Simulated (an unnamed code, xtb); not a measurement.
Pulling on the S1–H2 bond in H2S (SMILES S) (multiplicity 1 held, fragments rigid). Energies count from the point at 1.343 Å.
Geometry at that point (charge 0, multiplicity 1):
```xyz
3

S      0.000     0.103     0.000
H     -0.967    -0.828     0.000
H      0.973    -0.821     0.000
```

U- levels take the lowest unrestricted solution at each point, which mixes spins at long bonds. Active spaces are followed from a long bond inwards. Levels need not reach the same state.

Frozen-core correlation.

Run with the unnamed code (Gaussian basis) for Hartree–Fock, density functionals and correlated methods; xtb for the GFN methods. Each number belongs to the level named beside it. The GFN methods have no spin term and hold the electronic entropy of 300 K.

What is the computed energy at R = 4.296 Å (FIC-MRCISD+Q on CASSCF(4,3)/cc-pV(T+d)Z)?

4.04 eV

Give the energy at R = 4.296 Å at the level GFN2-xTB.

4.27 eV

What is the computed energy at R = 4.296 Å (U-PBE/cc-pV(T+d)Z)?

4.08 eV

Doubts at one or more of the structures used: a spin-contaminated determinant (U-PBE/cc-pV(T+d)Z); active orbitals that take no part (FIC-MRCISD+Q on CASSCF(4,3)/cc-pV(T+d)Z).

The unnamed code is an electronic-structure program.
